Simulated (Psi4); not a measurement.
# wB97M-V/6-311+G(d,p) run of CH5FSi (SMILES C[SiH2]F)

What is the vertical singlet–triplet gap of CH5FSi at wB97M-V/6-311+G**? 

Program for the calculation: Psi4 1.11.

2 further runs of the same task are left out: 2 set aside as unsound or not needed.

## (1) The molecule

The species is CH5FSi (8 atoms), meant as a singlet with charge 0. SMILES: `C[SiH2]F`. Geometry: relaxed at PBE0-D4/def2-TZVP.

Bond lengths: C1–Si2 1.853 Å, Si2–F3 1.604 Å, C1–H4 1.092 Å, C1–H5 1.094 Å, C1–H6 1.092 Å, Si2–H7 1.485 Å, Si2–H8 1.485 Å. Some angles: C1–Si2–F3 109.4°, C1–Si2–H7 111.5°, C1–Si2–H8 111.5°, F3–Si2–H7 107.3°, F3–Si2–H8 107.3°, Si2–C1–H4 111.0°, Si2–C1–H5 110.1°, Si2–C1–H6 111.1°, H7–Si2–H8 109.7°, H4–C1–H5 108.1°.

## (2) The energy at wB97M-V/6-311+G(d,p)

File job.py:

```python
import psi4

psi4.set_memory('1600 MB')
psi4.set_num_threads(1)
psi4.set_output_file('output.dat', False)

m = psi4.geometry("""
C
Si 1 1.853332
F 2 1.604318 1 109.35404
H 1 1.092336 2 111.03954 3 60.14299
H 1 1.093703 4 108.09061 2 -120.80531
H 1 1.092375 4 108.39584 5 -116.93274
H 2 1.484848 3 107.27991 1 -121.11481
H 2 1.484845 7 109.70248 3 116.21273
symmetry c1
""")

options = {'puream': True, 'e_convergence': 1e-09, 'd_convergence': 1e-08, 'scf_type': 'pk', 'dft_radial_points': 99, 'dft_spherical_points': 590}
psi4.set_options(options)

e, wfn = psi4.energy("wb97m-v/6-311+G**", molecule=m, return_wfn=True)
print('E =', round(e, 9))
for k, v in sorted(psi4.core.scalar_variables().items()):
    print(f'{k:45s} {v:18.10f}')
```

Command:

```console
$ python job.py
```

output.dat:

```text
[...]
  Running in c1 symmetry.
[...]
  Nuclear repulsion =  115.959122124833655
[...]
  Multiplicity = 1
[...]
  Nalpha       = 17
  Nbeta        = 17
[...]
    Number of basis functions: 104
[...]
   @RKS iter   1:  -430.30465403202885   -4.92111e-01   6.29980e-03 ADIIS/DIIS
[...]
   @RKS iter  11:  -430.48186198664899   -2.78533e-12   2.54535e-09 DIIS
[...]
    Orbital Energies [Eh]
    ---------------------
    Doubly Occupied:
       1A    -66.435112     2A    -24.888505     3A    -10.336278
       4A     -5.472236     5A     -3.788934     6A     -3.785214
       7A     -3.784731     8A     -1.318972     9A     -0.835846
      10A     -0.662716    11A     -0.564919    12A     -0.561576
      13A     -0.545323    14A     -0.518779    15A     -0.510639
      16A     -0.429422    17A     -0.426371
[...]
  @RKS Final Energy:  -430.48186198664899
   => Energetics <=
    Nuclear Repulsion Energy =            115.9591221248336552
    One-Electron Energy =                -825.3072392749936625
    Two-Electron Energy =                 307.3331869278370050
    DFT Exchange-Correlation Energy =     -28.6064072799439408
    Empirical Dispersion Energy =           0.0000000000000000
    VV10 Nonlocal Energy =                  0.1394755156179200
    Total Energy =                       -430.4818619866489939
[...]
 Multipole Moments:
 ------------------------------------------------------------------------------------
     Multipole            Electronic (a.u.)      Nuclear  (a.u.)        Total (a.u.)
 ------------------------------------------------------------------------------------
 L = 1.  Multiply by 2.5417464519 to convert [e a0] to [Debye]
 Dipole X            :          0.0009386           -0.0007644            0.0001742
 Dipole Y            :         -3.7346583            4.2930627            0.5584044
 Dipole Z            :          4.2075177           -4.7318495           -0.5243318
 Magnitude           :                                                    0.7659891
[...]
```

On the terminal:

```text
E = -430.481861987
CURRENT ENERGY                                   -430.4818619866
CURRENT REFERENCE ENERGY                         -430.4818619866
DD SOLVATION ENERGY                                 0.0000000000
DFT FUNCTIONAL TOTAL ENERGY                      -430.4818619866
DFT TOTAL ENERGY                                 -430.4818619866
DFT VV10 ENERGY                                     0.1394755156
DFT XC ENERGY                                     -28.6064072799
GRID ELECTRONS ALPHA                               17.0000000302
GRID ELECTRONS BETA                                17.0000000302
GRID ELECTRONS TOTAL                               34.0000000604
NUCLEAR REPULSION ENERGY                          115.9591221248
ONE-ELECTRON ENERGY                              -825.3072392750
PCM POLARIZATION ENERGY                             0.0000000000
PE ENERGY                                           0.0000000000
SCF ITERATION ENERGY                             -430.4818619866
SCF ITERATIONS                                     11.0000000000
SCF TOTAL ENERGY                                 -430.4818619866
TWO-ELECTRON ENERGY                               307.3331869278
XC GRID RADIAL POINTS                              99.0000000000
XC GRID SPHERICAL POINTS                          590.0000000000
XC GRID TOTAL POINTS                           447832.0000000000
```

Run time: 1.8 min. Hardware: 1 thread of Intel Xeon 6975P-C (Granite Rapids), shared host; peak memory 0.84 GiB.

## (3) The triplet, same level

File calc.in:

```
memory 1600 MB

molecule geom {
  0 3
  C     -0.521400     0.700300    -0.437000
  Si     0.448400    -0.642000     0.395200
  F      1.946500    -0.649600    -0.178800
  H     -0.562400     0.542500    -1.517100
  H     -1.546700     0.713200    -0.056500
  H     -0.077200     1.680300    -0.248400
  H      0.538700    -0.420800     1.860700
  H     -0.133700    -1.981200     0.126000
  units angstrom
  symmetry c1
}

set {
  basis 6-311+G**
  reference uks
  puream true
  e_convergence 1e-09
  d_convergence 1e-08
  scf_type pk
  dft_radial_points 99
  dft_spherical_points 590
  maxiter 100
}

energy('wb97m-v')
```

Command:

```console
$ psi4 calc.in calc.out -n 1
```

calc.out:

```text
[...]
  Running in c1 symmetry.
[...]
  Nuclear repulsion =  115.959115419017664
[...]
  Multiplicity = 3
[...]
  Nalpha       = 18
  Nbeta        = 16
[...]
    Number of basis functions: 104
[...]
   @UKS iter   1:  -429.98205130916892   -1.69514e-01   6.49784e-03 DIIS/ADIIS
[...]
   @UKS iter  31:  -430.18716414199577    2.88310e-10   4.41656e-09 DIIS
[...]
   @S^2 Observed:                2.007733588E+00
[...]
    Orbital Energies [Eh]
    ---------------------
    Alpha Occupied:
       1A    -66.468228     2A    -24.920657     3A    -10.343904
       4A     -5.504159     5A     -3.822583     6A     -3.819031
       7A     -3.815416     8A     -1.348475     9A     -0.843543
      10A     -0.710448    11A     -0.608916    12A     -0.605876
      13A     -0.574371    14A     -0.538505    15A     -0.518058
      16A     -0.507742    17A     -0.452139    18A     -0.144135
    Alpha Virtual:
      19A      0.025962    20A      0.041758    21A      0.048946
      22A      0.072151    23A      0.080811    24A      0.093472
      25A      0.104786    26A      0.119173    27A      0.124361
[...]
  @UKS Final Energy:  -430.18716414199577
   => Energetics <=
    Nuclear Repulsion Energy =            115.9591154190176638
    One-Electron Energy =                -824.2700591548962166
    Two-Electron Energy =                 306.5065148407304036
    DFT Exchange-Correlation Energy =     -28.5210402833598486
    Empirical Dispersion Energy =           0.0000000000000000
    VV10 Nonlocal Energy =                  0.1383050365122836
    Total Energy =                       -430.1871641419957655
[...]
 Multipole Moments:
 ------------------------------------------------------------------------------------
     Multipole            Electronic (a.u.)      Nuclear  (a.u.)        Total (a.u.)
 ------------------------------------------------------------------------------------
 L = 1.  Multiply by 2.5417464519 to convert [e a0] to [Debye]
 Dipole X            :          5.3509145           -5.9361325           -0.5852180
 Dipole Y            :         -2.1435127            2.3560107            0.2124980
 Dipole Z            :         -0.1492153            0.1798230            0.0306078
 Magnitude           :                                                    0.6233557
[...]
```

Wall time 5.1 min (1 thread of Intel Xeon 6975P-C (Granite Rapids), shared host); peak memory 0.84 GiB.

## (4) Summary of results

At wB97M-V/6-311+G**:

```
                                        quantity          value
                           singlet: total energy  -430.48186 Eh
                          singlet: dipole moment         1.95 D
                            singlet: HOMO energy      -11.60 eV
                            singlet: LUMO energy        0.81 eV
                          singlet: HOMO–LUMO gap       12.41 eV
                           triplet: total energy  -430.18716 Eh
                          triplet: dipole moment         1.58 D
     triplet: HOMO energy (highest over α and β)       -3.92 eV
                                   triplet: ⟨S²⟩          2.008
vertical energy of the triplet above the singlet       8.019 eV
```

At this shape the triplet lies 8.02 eV (185 kcal/mol) above the singlet.
